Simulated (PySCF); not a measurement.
Species: C₄H₁₁N.
Cartesian coordinates in Å at the GFN2-xTB level; atoms count from 1:
```
atom  x, y, z in Å
C1    -0.833   -1.097   -0.479
C2     0.003    0.044    0.124
C3    -0.348    1.363   -0.569
C4     1.494   -0.255   -0.053
N5    -0.243    0.219    1.552
H6    -1.896   -0.905   -0.339
H7    -0.640   -1.193   -1.544
H8    -0.589   -2.044    0.000
H9    -1.412    1.569   -0.477
H10    0.201    2.176   -0.104
H11   -0.093    1.319   -1.624
H12    1.750   -0.305   -1.107
H13    1.751   -1.203    0.414
H14    2.080    0.531    0.417
H15   -1.224    0.418    1.720
H16   -0.008   -0.628    2.058
```

The calculation used PySCF, TDDFT B3LYP/def2-SVPD, vertical, gas phase, core orbitals frozen in the response.

Kohn–Sham orbitals with the atoms that hold most of them (Löwdin shares over 4%, at most four atoms; ? is withheld):

```csv
orbital,ε (eV),atoms
LUMO+2,1.45,"H16 12%, C3 11%, H15 10%, H11 9%"
LUMO+1,1.43,"C4 15%, H13 14%, H9 13%, C3 11%"
LUMO,?,"C1 15%, C4 11%, C3 10%, H15 7%"
HOMO,-6.60,?
HOMO-1,-9.02,?
HOMO-2,-9.22,"C1 20%, C2 18%, C3 13%, C4 13%"
HOMO-3,-9.94,"N5 20%, C2 14%, C3 14%, C4 14%"
```

Problem. Give the leading atoms of the HOMO.

Solution. N5 (bonded to C and 2 H) 62%; C2 (bonded to 3 C and N) 9%; C1 (bonded to C and 3 H) 9%; H16 (bonded to N) 6%. By element: nitrogen 62%, carbon 18% or more, hydrogen 6% or more.

Problem. Which atoms hold the HOMO-1, and with what shares?

Solution. C2 (bonded to 3 C and N) 24%; C4 (bonded to C and 3 H) 20%; C3 (bonded to C and 3 H) 20%; C1 (bonded to C and 3 H) 6%.

Problem. What is the LUMO energy, and the HOMO–LUMO gap?

Solution. ε(LUMO) = 0.26 eV; the gap is 6.86 eV (0.2523 hartree).

Problem. How does S1 compare with the orbital gap of 6.86 eV?

Solution. S1 is at 5.90 eV (f = 0.034), 0.96 eV below the gap, made of HOMO→LUMO (97%). 

Problem. Give energy, strength and leading configuration of S1 and S8, and follow the Löwdin shares of the leading atoms from the occupied to the empty orbital.

Solution. 
- S1 (5.90 eV, f 0.034), HOMO→LUMO (97%): N5 62% → at most 8%, C2 9% → at most 8%, C1 9% → 15%, C4 at most 7% → 11%
- S8 (8.39 eV, f 0.082), HOMO-1→LUMO (99%): C2 24% → at most 8%, C4 20% → 11%, C1 6% → 15%

The TDDFT B3LYP/def2-SVPD run behind this (16 atoms in its input) needed 39 s (wall time) on one thread (processor not recorded).
